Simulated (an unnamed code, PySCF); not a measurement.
Reaction (SMILES): COC(C)=O -> C[C]=O + C[O] (the C-O bond at the site shown breaks; other sites are not compared here)
Structures are relaxed separately at B3LYP-D3(BJ)/def2-TZVP in the unnamed code, one conformer each, not searched for the lowest.

Property: bond dissociation energy (enthalpy at 298 K, with B3LYP-D3(BJ) rigid-rotor harmonic-oscillator terms from PySCF), in kcal/mol. Cores are frozen in the correlated levels unless marked. Open shells are spin-unrestricted. No spin-orbit coupling. No relativistic terms. CBS(X,Y): correlation extrapolated as X^-3; Hartree-Fock from the larger set. [CCSD(T)-MP2]/basis is that difference in the basis named.

From measured enthalpies of formation at 298 K: 100.6 kcal/mol (COC(C)=O -98.8, CRC Handbook; C[C]=O -2.3, ATcT 1.112; C[O] 4.1, G2/97 table). It holds spin-orbit effects, and any other conformers, which the calculations lack, and core correlation, which the frozen-core levels lack. This is an older compilation, not checked against later work.

```
level                                                     program  bond dissociation energy (kcal/mol)  error against measurement
-------------------------------------------------  --------------  -----------------------------------  -------------------------
HF/cc-pVDZ                                                unnamed                                 67.0                      -33.6
SVWN5/def2-TZVPD                                          unnamed                                115.7                       15.1
r2SCAN-D4/def2-TZVPD                              unnamed + dftd4                                 93.8                       -6.8
PBE0/def2-TZVP                                            unnamed                                 95.0                       -5.6
PBE0/def2-TZVPD                                           unnamed                                 94.5                       -6.1
wB97X/def2-TZVPD                                          unnamed                                 96.6                       -4.0
RI-MP2/CBS(cc-pVTZ,cc-pVQZ)+[CCSD(T)-MP2]/cc-pVTZ         unnamed                                101.3                        0.7
```
